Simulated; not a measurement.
bcc Li

Calculation: PBE (PAW).

Run with plane-wave cutoff 500 eV, 16×8×1 k mesh (along the axes of the cell as run), Fermi–Dirac smearing 0.1 eV, scalar-relativistic PAW data made under PBE.

Cell: relaxed at this level.

```
Property                              Value
--------------------------------  ---------
surface energy of the (210) face  0.50 J/m²
work function of the (210) face     3.02 eV
```

The slab of 20 atoms is relaxed and unreconstructed.

The computed numbers hold no vibrational or temperature effects.

Cost on a shared machine: about 30 core-minutes (a rough figure).
